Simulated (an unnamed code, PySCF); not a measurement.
Species: C$_{4}$H$_{7}$O (charge 0, doublet). It need not be the lowest isomer of its formula. SMILES: O=CC([CH2])C
Coordinates optimised at B3LYP-D3(BJ)/def2-TZVP (unnamed code):
```xyz
12

C     -0.9490    -1.0126    -0.7098
C      0.2445    -0.1592    -0.5083
C      1.4775    -0.9371    -0.0034
C     -0.0127     1.0292     0.3962
O     -1.0713     1.3209     0.8849
H     -1.9155    -0.6963    -0.3481
H     -0.8617    -1.9417    -1.2547
H      0.5466     0.3001    -1.4686
H      1.7415    -1.7230    -0.7108
H      2.3408    -0.2778     0.1075
H      1.2690    -1.4026     0.9607
H      0.8881     1.6519     0.5872
```
Charge 0, spin multiplicity 2.


Wanted: enthalpy of formation at 298 K (from the atomisation energy, B3LYP-D3(BJ)/def2-TZVP harmonic zero-point and thermal terms from PySCF, and the atoms' enthalpies of formation in the G2/97 table; no spin-orbit terms, and no core term in the frozen-core levels), in eV. Cores are frozen in the correlated levels unless marked. Open shells are spin-unrestricted. No spin-orbit coupling. No relativistic terms. The coupled-cluster limit lacks core correlation, which all-electron functionals hold. CBS marks a two-point X^-3 extrapolation of the correlation energy; Hartree-Fock from the larger set. [CCSD(T)-MP2]/basis is that difference in the basis named.

```json
[
 {"level": "HF/STO-3G", "program": "unnamed code", "enthalpy of formation at 298 K (eV)": "6.70", "minus last row": "6.67"},
 {"level": "PBE-D3(BJ)/def2-TZVPD", "program": "unnamed code + dftd3", "enthalpy of formation at 298 K (eV)": "-1.44", "minus last row": "-1.47"},
 {"level": "B3LYP-D4/def2-TZVPD", "program": "unnamed code + dftd4", "enthalpy of formation at 298 K (eV)": "-0.07", "minus last row": "-0.10"},
 {"level": "PBE0-D3(BJ)/def2-TZVP", "program": "unnamed code + dftd3", "enthalpy of formation at 298 K (eV)": "-0.47", "minus last row": "-0.50"},
 {"level": "r2SCANh/def2-TZVPD", "program": "unnamed code", "enthalpy of formation at 298 K (eV)": "0.04", "minus last row": "0.01"},
 {"level": "M06-2X/def2-TZVPD", "program": "PySCF", "enthalpy of formation at 298 K (eV)": "0.04", "minus last row": "0.01"},
 {"level": "CAM-B3LYP/def2-TZVPD", "program": "unnamed code", "enthalpy of formation at 298 K (eV)": "-0.09", "minus last row": "-0.12"},
 {"level": "B2PLYP/def2-TZVPD", "program": "unnamed code", "enthalpy of formation at 298 K (eV)": "0.54", "minus last row": "0.51"},
 {"level": "SCS-MP2/cc-pVTZ", "program": "unnamed code", "enthalpy of formation at 298 K (eV)": "0.75", "minus last row": "0.72"},
 {"level": "RI-MP2/CBS(cc-pVTZ,cc-pVQZ)+[CCSD(T)-MP2]/cc-pVTZ", "program": "unnamed code", "enthalpy of formation at 298 K (eV)": "0.03", "minus last row": "0.00"}
]
```
